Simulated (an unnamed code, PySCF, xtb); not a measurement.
Breaking the N1–H2 bond in NH3 (SMILES N) (multiplicity 1 held, fragments rigid). Energies count from the point at 1.014 Å.
Geometry at that point (charge 0, multiplicity 1):
```xyz
4

N      0.000    -0.001     0.112
H     -0.586    -0.737    -0.265
H     -0.349     0.878    -0.252
H      0.932    -0.134    -0.265
```

Restricted levels (R-, RO-) in cc, def2 and unpolarised 6-31G sets keep to the state of the molecule at rest. U- levels take the lowest unrestricted solution at each point, which mixes spins at long bonds. Active spaces are followed from a long bond inwards. Curves can end on different states.

Correlated levels freeze the cores. Rows in 3-21G carry no dispersion term and start afresh at each structure.

Codes used: unnamed code (Gaussian basis) for Hartree–Fock, density functionals and correlated methods; PySCF for 3-21G rows; xtb for the GFN methods. Values without a source in brackets are computed. The GFN methods have no spin term and hold the electronic entropy of 300 K.

```tsv
level	energy at R = 3.243 Å (kcal/mol)
GFN2-xTB	135.24
R-HF/3-21G	215.59
R-r2SCAN/cc-pVTZ	155.38
R-B3LYP/cc-pVTZ	157.33
R-MP2/cc-pVTZ	148.45
U-MP2/cc-pVTZ	?
R-SCS-MP2/cc-pVTZ	137.45
U-CCSD/cc-pVTZ	111.58
FIC-MRCISD+Q on CASSCF(2,2)/cc-pVTZ	111.89
```

Task: Fill in the missing entries.

Result: 
- U-MP2/cc-pVTZ, energy at R = 3.243 Å (kcal/mol): 114.59

Doubts at one or more of the structures used: a restricted determinant that unrestricted orbitals would lower (R-HF/3-21G, R-r2SCAN/cc-pVTZ, R-B3LYP/cc-pVTZ, R-MP2/cc-pVTZ, R-SCS-MP2/cc-pVTZ); a spin-contaminated determinant (U-MP2/cc-pVTZ, U-CCSD/cc-pVTZ).

The unnamed code is a first-principles code.
